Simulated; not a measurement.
in.yaml

```yaml
crystal:
  periodic: [false, false, false]
  atoms:
    - {symbol: B, position_ang: [0.000000, 0.000000, -4.961141]}
    - {symbol: Mg, position_ang: [0.000000, 0.000000, 0.441120]}
    - {symbol: H, position_ang: [0.000000, 0.000000, 4.520020]}
basis:
  gaussian: {orbitals: cc-pVDZ}
magnetization: {spin_polarized: false, initial_magnetization: 2}
correlation: {method: fic_nevpt4_sd, electrons: outside_noble_gas, active_space: {window: {electrons: 6, orbitals: 9}, shells: [{species: B, l: s, shell: 2}, {species: B, l: p, shell: 2}, {species: H, l: s, shell: 1}, {species: Mg, l: s, shell: 3}, {species: Mg, l: p, shell: 3}]}}
```

```sh
$ dft run in.yaml --threads 1 --pin off --events-out ev --progress --plain --max-ram 2393MiB
```

**Question.** Roughly how long does this take on 1 thread of Arm Neoverse V2, shared host, and how much host memory?

**Answer.** 4.1 s wall and 0.33 GiB.

```
609 factors; integrals over basis functions are off by at most 1.9e-7 eV
mean field evaluation 1: about -6111.2503 eV, gradient 5.9e0 eV
mean field evaluation 2: about -6111.2622 eV, gradient 5.8e0 eV
mean field evaluation 4: about -6112.4613 eV, gradient 2.2e0 eV
mean field evaluation 8: about -6112.5960 eV, gradient 4.3e-1 eV
mean field evaluation 16: about -6112.5995 eV, gradient 5.8e-7 eV
mean field evaluation 32: about -6111.8706 eV, gradient 4.8e0 eV
mean field evaluation 64: about -6112.5942 eV, gradient 6.0e-1 eV
mean field evaluation 96: about -6112.5687 eV, gradient 1.2e0 eV
mean field -6112.59968835 eV, -224.6338952781 hartree, gradient 4.4e-7 eV, S^2 2.000000; 8 other end points of the search recorded, 0 dependent functions left out
reference -6112.59968835 eV, -224.6338952781 hartree; 10, 8 occupied and 27, 29 virtual orbitals, 609 factors
state -6114.36588228 eV, -224.6988017076 hartree
state -6114.36588228 eV, -224.6988017076 hartree; corrected -6115.19894333 eV, -224.7294161365 hartree
Total energy: -6115.19894333 eV, -224.7294161365 hartree
Checks for a lower state left out: starts, orbital_swaps
```

Natural occupations: 1.8912 1.8509 1.0000 0.9999 0.0548 0.0544 0.0499 0.0498 0.0491.
